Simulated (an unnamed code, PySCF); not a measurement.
Dimer: HF (SMILES F) (first 2 atoms) with HF (SMILES F); geometry from B3LYP-D3(BJ)/def2-TZVP, rigid monomers moved along the line of their centres of mass till H2···F3 is 3.25 Å.
(charge 0, multiplicity 1):
```xyz
4

F     -0.08442     0.71660    -0.14916
H     -0.04781     0.55089     0.76704
F      0.60955    -0.49949     3.76926
H      1.28443    -1.13626     3.76658
```

Monomers are frozen at their geometry in the pair; levels with a basis set take the counterpoise correction.

Correlated levels freeze the cores. CBS: X⁻³ extrapolation of the correlation energy, Hartree–Fock from the larger set. Rows in 6-31G* carry no dispersion term and start afresh at each structure (6-31G* with six Cartesian d functions).

The values were computed with the unnamed code with Gaussian orbitals; PySCF for 6-31G* rows.

Q: Give the interaction energy at the level B3LYP/6-31G*.

A: -1.2 kcal/mol
